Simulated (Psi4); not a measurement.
**SiH4 (silane) at CCSD(T)/pcseg-2 (sweep point 10)**

Aim: the vertical ionisation energy of SiH4 (silane) at CCSD(T)/pcseg-2 (sweep point 10), from 2 runs. 

Program for the calculation: Psi4 1.11.

## 1. The molecule

SiH4 has 5 atoms, charge 0, and is taken as a singlet. As SMILES, `[SiH4]`. Geometry: relaxed at PBE0-D4/def2-TZVP.

Bond lengths: Si1–H2 1.485 Å, Si1–H3 1.485 Å, Si1–H4 1.485 Å, Si1–H5 1.485 Å. Angles: H2–Si1–H3 109.5°, H2–Si1–H4 109.5°, H2–Si1–H5 109.5°, H3–Si1–H4 109.5°, H3–Si1–H5 109.5°, H4–Si1–H5 109.5°.

## 2. The energy at CCSD(T)/pcseg-2 (sweep point 10)

Contents of h4si.in:

```
memory 1600 MB

molecule geom {
  0 1
  Si     0.00000000     0.00000000    -0.00018897
  H      1.82849900    -1.30088746     1.68355700
  H     -2.51522547     0.08484870     1.23966034
  H     -0.19861022    -1.39896425    -2.42376273
  H      0.88533669     2.61500301    -0.49926564
  units bohr
  symmetry c1
}

set {
  basis           pcseg-2
  reference       rhf
  puream          true
  scf_type        pk
  num_frozen_docc 5
}

energy("ccsd(t)")
print_variables()
```

On the command line:

```
$ psi4 h4si.in h4si.out -n 1
```

h4si.out:

```text
[...]
  Running in c1 symmetry.
[...]
  Nuclear repulsion =   21.270588284971325
[...]
  Multiplicity = 1
[...]
  Nalpha       = 9
  Nbeta        = 9
[...]
    Number of basis functions: 90
[...]
   @RHF iter   1:  -291.22688410671782   -4.82711e-01   1.68961e-03 ADIIS/DIIS
[...]
   @RHF iter   8:  -291.25678003440089   -3.06954e-12   1.51423e-09 DIIS
[...]
    Orbital Energies [Eh]
    ---------------------
    Doubly Occupied:
       1A    -68.714368     2A     -6.110297     3A     -4.217567
       4A     -4.217567     5A     -4.217566     6A     -0.729001
       7A     -0.485903     8A     -0.485879     9A     -0.485861
[...]
  @RHF Final Energy:  -291.25678003440089
   => Energetics <=
    Nuclear Repulsion Energy =             21.2705882849713248
    One-Electron Energy =                -445.7267183099338581
    Two-Electron Energy =                 133.1993499905616716
    Total Energy =                       -291.2567800344008901
[...]
 Multipole Moments:
 ------------------------------------------------------------------------------------
     Multipole            Electronic (a.u.)      Nuclear  (a.u.)        Total (a.u.)
 ------------------------------------------------------------------------------------
 L = 1.  Multiply by 2.5417464519 to convert [e a0] to [Debye]
 Dipole X            :         -0.0000014            0.0000000           -0.0000014
 Dipole Y            :         -0.0000080            0.0000000           -0.0000080
 Dipole Z            :         -0.0006698            0.0004094           -0.0002604
 Magnitude           :                                                    0.0002606
[...]
      * MP2 total energy                      = -291.396721607223412
[...]
      * CCSD total energy                     = -291.425996513279074
[...]
      * CCSD(T) total energy                  = -291.429344177818905
[...]
```

Run time: 16 s. Hardware: 1 thread of Intel Xeon Platinum 8175M at 2.50GHz (Skylake/Cascade Lake), shared host; peak memory 0.88 GiB.

## 3. The doublet cation at the same level

Contents of calc.in:

```
memory 1.6 GB

molecule {
  1 2
  Si     0.00000000     0.00000000    -0.00018897
  H      1.82849900    -1.30088746     1.68355700
  H     -2.51522547     0.08484870     1.23966034
  H     -0.19861022    -1.39896425    -2.42376273
  H      0.88533669     2.61500301    -0.49926564
  units bohr
  symmetry c1
}

set {
  basis           pcseg-2
  reference       uhf
  puream          true
  scf_type        pk
  num_frozen_docc 5
  maxiter         150
}

energy_value, wavefunction = energy("ccsd(t)", return_wfn=True)
```

On the command line:

```
$ psi4 -n 1 calc.in calc.out
```

calc.out:

```text
[...]
  Running in c1 symmetry.
[...]
  Nuclear repulsion =   21.270588284971325
[...]
  Multiplicity = 2
[...]
  Nalpha       = 9
  Nbeta        = 8
[...]
    Number of basis functions: 90
[...]
   @UHF iter   1:  -290.74904962616853   -4.87669e-03   2.35037e-03 ADIIS/DIIS
[...]
   @UHF iter  19:  -290.81344629029741   -4.77485e-12   7.26833e-09 DIIS
[...]
   @S^2 Observed:                8.080424046E-01
[...]
    Orbital Energies [Eh]
    ---------------------
    Alpha Occupied:
       1A    -69.023571     2A     -6.419968     3A     -4.533955
       4A     -4.524363     5A     -4.523479     6A     -1.067985
       7A     -0.898085     8A     -0.790774     9A     -0.735103
    Alpha Virtual:
      10A     -0.102681    11A     -0.101907    12A     -0.092513
      13A     -0.087575    14A     -0.010219    15A      0.014856
      16A      0.024609    17A      0.108906    18A      0.144196
      19A      0.163182    20A      0.163575    21A      0.249232
      22A      0.268739    23A      0.323867    24A      0.548382
      25A      0.586451    26A      0.621389    27A      0.621479
[...]
  @UHF Final Energy:  -290.81344629029741
   => Energetics <=
    Nuclear Repulsion Energy =             21.2705882849713248
    One-Electron Energy =                -440.2187093633040718
    Two-Electron Energy =                 128.1346747880353405
    Total Energy =                       -290.8134462902974064
  UHF NO Occupations:
  HONO-2 :    7  A 1.9997322
  HONO-1 :    8  A 1.9709508
[...]
 Multipole Moments:
 ------------------------------------------------------------------------------------
     Multipole            Electronic (a.u.)      Nuclear  (a.u.)        Total (a.u.)
 ------------------------------------------------------------------------------------
 L = 1.  Multiply by 2.5417464519 to convert [e a0] to [Debye]
 Dipole X            :         -0.1427101            0.0000000           -0.1427101
 Dipole Y            :         -0.2524518            0.0000000           -0.2524518
 Dipole Z            :          0.6064458            0.0004094            0.6068551
 Magnitude           :                                                    0.6725855
[...]
      * MP2 total energy                      = -290.926729988292777
[...]
      * CCSD total energy                     = -290.957342940899252
[...]
      * CCSD(T) total energy                     = -290.960779970091721
[...]
```

It took 45 s on 1 thread of Intel Xeon Platinum 8175M at 2.50GHz (Skylake/Cascade Lake), shared host; peak memory 0.9 GiB.

## 4. Summary of results

Level: CCSD(T)/pcseg-2 (sweep point 10), 5 core orbitals frozen.

```
                                                                  quantity          value
                                                singlet SiH4: total energy  -291.42934 Eh
                         singlet SiH4: HOMO energy (Hartree–Fock orbitals)      -13.22 eV
                         singlet SiH4: LUMO energy (Hartree–Fock orbitals)        3.11 eV
                       singlet SiH4: HOMO–LUMO gap (Hartree–Fock orbitals)       16.33 eV
                 singlet SiH4: correlation energy (5 core orbitals frozen)     -172.6 mEh
                                              singlet SiH4: (T) correction      -3.35 mEh
                                               singlet SiH4: T1 diagnostic          0.010
                                              doublet cation: total energy  -290.96078 Eh
doublet cation: HOMO energy (Hartree–Fock orbitals) (highest over α and β)      -19.47 eV
 doublet cation: LUMO energy (Hartree–Fock orbitals) (lowest over α and β)      -10.99 eV
               doublet cation: correlation energy (5 core orbitals frozen)     -147.3 mEh
                                            doublet cation: (T) correction      -3.44 mEh
                         doublet cation: ⟨S²⟩ of the reference determinant          0.808
                                             doublet cation: T1 diagnostic          0.032
                        vertical ionisation energy (to the doublet cation)      12.750 eV
```

What this shows: Removing an electron at fixed nuclei costs 12.75 eV (294 kcal/mol). The triples (singlet SiH4) make up 1.9 % of the correlation energy. The triples (doublet cation) make up 2.3 % of the correlation energy.
